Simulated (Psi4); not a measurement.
# CH2O− (SMILES [CH2][O-]) at UPBE/def2-TZVP (sweep point 3)

Aim: the vertical ionisation energy of CH2O− at UPBE/def2-TZVP (sweep point 3), from 2 runs. The job is set up through a Python script.

Program for the calculation: Psi4 1.11.

## (1) The molecule

CH2O− has 4 atoms, charge -1, and is taken as a doublet. As SMILES, `[CH2][O-]`. The coordinates come from a GFN2-xTB relaxation.

Bond lengths: C1–O2 1.311 Å, C1–H3 1.124 Å, C1–H4 1.124 Å. Angles: O2–C1–H3 118.5°, O2–C1–H4 118.5°, H3–C1–H4 110.3°.

## (2) A single-point energy at UPBE/def2-TZVP (sweep point 3)

File run.py:

```python
import psi4

psi4.set_memory(1600000000)
psi4.set_num_threads(1)
psi4.set_output_file('psi4.out', False)

geom = psi4.geometry("""
-1 2
C      0.036110    -0.032540    -0.180550
O      1.007360     0.694860     0.314680
H     -0.979250     0.436130    -0.296840
H     -0.064230    -1.098450     0.162710
symmetry c1
""")

psi4.set_options({
    'reference': 'uks',
    'puream': True,
    'scf_type': 'pk',
    'dft_radial_points': 99,
    'dft_spherical_points': 590,
    'maxiter': 150,
})

e = psi4.energy('pbe/def2-TZVP')
print(f'pbe/def2-TZVP energy: {e:.10f} Eh')
for k, v in sorted(psi4.core.scalar_variables().items()):
    print(f'{k:45s} {v:18.10f}')
```

Run with:

```
$ python run.py
```

psi4.out:

```text
[...]
  Running in c1 symmetry.
[...]
  Nuclear repulsion =   29.357717114512404
[...]
  Multiplicity = 2
[...]
  Nalpha       = 9
  Nbeta        = 8
[...]
    Number of basis functions: 74
[...]
   @UKS iter   1:  -113.99404976405879   -1.23095e-01   1.19242e-02 ADIIS/DIIS
[...]
   @UKS iter   9:  -114.38308697844451   -9.38943e-08   9.28921e-07 DIIS
[...]
   @S^2 Observed:                7.522996729E-01
[...]
    Orbital Energies [Eh]
    ---------------------
    Alpha Occupied:
       1A    -18.437802     2A     -9.653057     3A     -0.615048
       4A     -0.285836     5A     -0.127527     6A     -0.089137
       7A     -0.042161     8A      0.068294     9A      0.150217
    Alpha Virtual:
      10A      0.249736    11A      0.303683    12A      0.311784
      13A      0.411018    14A      0.431597    15A      0.446686
      16A      0.595389    17A      0.627421    18A      0.632632
      19A      0.643416    20A      0.712644    21A      0.746767
      22A      0.895762    23A      0.908187    24A      0.965313
      25A      1.070794    26A      1.149443    27A      1.234124
[...]
  @UKS Final Energy:  -114.38308697844451
   => Energetics <=
    Nuclear Repulsion Energy =             29.3577171145124041
    One-Electron Energy =                -218.8155947991170933
    Two-Electron Energy =                  89.8603629114510056
    DFT Exchange-Correlation Energy =     -14.7855722052908334
    Empirical Dispersion Energy =           0.0000000000000000
    VV10 Nonlocal Energy =                  0.0000000000000000
    Total Energy =                       -114.3830869784445099
[...]
 Multipole Moments:
 ------------------------------------------------------------------------------------
     Multipole            Electronic (a.u.)      Nuclear  (a.u.)        Total (a.u.)
 ------------------------------------------------------------------------------------
 L = 1.  Multiply by 2.5417464519 to convert [e a0] to [Debye]
 Dipole X            :          1.8567749           -1.9438932           -0.0871182
 Dipole Y            :          1.2448423           -1.2474496           -0.0026074
 Dipole Z            :          0.4602118           -0.2953212            0.1648906
 Magnitude           :                                                    0.1865082
[...]
```

Standard output:

```text
pbe/def2-TZVP energy: -114.3830869784 Eh
CURRENT ENERGY                                   -114.3830869784
CURRENT REFERENCE ENERGY                         -114.3830869784
DD SOLVATION ENERGY                                 0.0000000000
DFT FUNCTIONAL TOTAL ENERGY                      -114.3830869784
DFT TOTAL ENERGY                                 -114.3830869784
DFT VV10 ENERGY                                     0.0000000000
DFT XC ENERGY                                     -14.7855722053
GRID ELECTRONS ALPHA                                9.0000000129
GRID ELECTRONS BETA                                 8.0000000080
GRID ELECTRONS TOTAL                               17.0000000208
NUCLEAR REPULSION ENERGY                           29.3577171145
ONE-ELECTRON ENERGY                              -218.8155947991
PCM POLARIZATION ENERGY                             0.0000000000
PE ENERGY                                           0.0000000000
SCF ITERATION ENERGY                             -114.3830869784
SCF ITERATIONS                                      9.0000000000
SCF TOTAL ENERGY                                 -114.3830869784
TWO-ELECTRON ENERGY                                89.8603629115
XC GRID RADIAL POINTS                              99.0000000000
XC GRID SPHERICAL POINTS                          590.0000000000
XC GRID TOTAL POINTS                           225574.0000000000
```

It took 12 s on 1 thread of Intel Xeon Platinum 8259CL at 2.50GHz (Skylake/Cascade Lake), shared host; peak memory 0.72 GiB.

## (3) Singlet neutral CH2O

File job.py:

```python
import psi4

psi4.set_memory(1600000000)
psi4.set_num_threads(1)
psi4.set_output_file('psi4.out', False)

m = psi4.geometry("""
0 1
C      0.036110    -0.032540    -0.180550
O      1.007360     0.694860     0.314680
H     -0.979250     0.436130    -0.296840
H     -0.064230    -1.098450     0.162710
units angstrom
symmetry c1
""")

psi4.set_options({
    'puream': True,
    'scf_type': 'pk',
    'dft_radial_points': 99,
    'dft_spherical_points': 590,
})

e_tot = psi4.energy('pbe/def2-TZVP')
print('E =', round(e_tot, 9))
```

Run with:

```
$ python job.py
```

psi4.out:

```text
[...]
  Running in c1 symmetry.
[...]
  Nuclear repulsion =   29.357717114512404
[...]
  Multiplicity = 1
[...]
  Nalpha       = 8
  Nbeta        = 8
[...]
    Number of basis functions: 74
[...]
   @RKS iter   1:  -114.25459898215247   -3.83644e-01   7.49267e-03 DIIS/ADIIS
[...]
   @RKS iter   9:  -114.39181652052308   -2.27143e-09   4.49652e-07 DIIS
[...]
    Orbital Energies [Eh]
    ---------------------
    Doubly Occupied:
       1A    -18.780718     2A     -9.995254     3A     -0.932004
       4A     -0.586798     5A     -0.425767     6A     -0.394828
       7A     -0.344029     8A     -0.228892
[...]
  @RKS Final Energy:  -114.39181652052308
   => Energetics <=
    Nuclear Repulsion Energy =             29.3577171145124041
    One-Electron Energy =                -213.7701760772533248
    Two-Electron Energy =                  84.4983045237002983
    DFT Exchange-Correlation Energy =     -14.4776620814824621
    Empirical Dispersion Energy =           0.0000000000000000
    VV10 Nonlocal Energy =                  0.0000000000000000
    Total Energy =                       -114.3918165205230792
[...]
 Multipole Moments:
 ------------------------------------------------------------------------------------
     Multipole            Electronic (a.u.)      Nuclear  (a.u.)        Total (a.u.)
 ------------------------------------------------------------------------------------
 L = 1.  Multiply by 2.5417464519 to convert [e a0] to [Debye]
 Dipole X            :          1.1805709           -1.9438932           -0.7633223
 Dipole Y            :          0.7221054           -1.2474496           -0.5253442
 Dipole Z            :          0.0608743           -0.2953212           -0.2344469
 Magnitude           :                                                    0.9558309
[...]
```

On the terminal:

```text
E = -114.391816521
```

It took 9 s on 1 thread of Intel Xeon Platinum 8259CL at 2.50GHz (Skylake/Cascade Lake), shared host; peak memory 0.72 GiB.

## (4) What came out

At UPBE/def2-TZVP (sweep point 3):

| quantity | value |
| --- | --- |
| doublet CH2O−: total energy | -114.38309 Eh |
| doublet CH2O−: HOMO energy (highest over α and β) | 4.09 eV |
| doublet CH2O−: LUMO energy (lowest over α and β) | 5.51 eV |
| doublet CH2O−: ⟨S²⟩ | 0.752 |
| singlet neutral CH2O: total energy | -114.39182 Eh |
| singlet neutral CH2O: dipole moment | 2.43 D |
| singlet neutral CH2O: HOMO energy | -6.23 eV |
| singlet neutral CH2O: LUMO energy | -3.72 eV |
| singlet neutral CH2O: HOMO–LUMO gap | 2.50 eV |
| vertical detachment energy (to the singlet neutral) | -0.238 eV |

What this shows: The species is unbound against losing an electron at this level, by 0.24 eV (−5.5 kcal/mol); missing correlation or diffuse functions can give that sign where the real anion is bound. The HOMO (doublet CH2O−) lies at positive energy, 4.09 eV, as semi-local functionals often give for anions; only total energies tell whether the electron is bound.
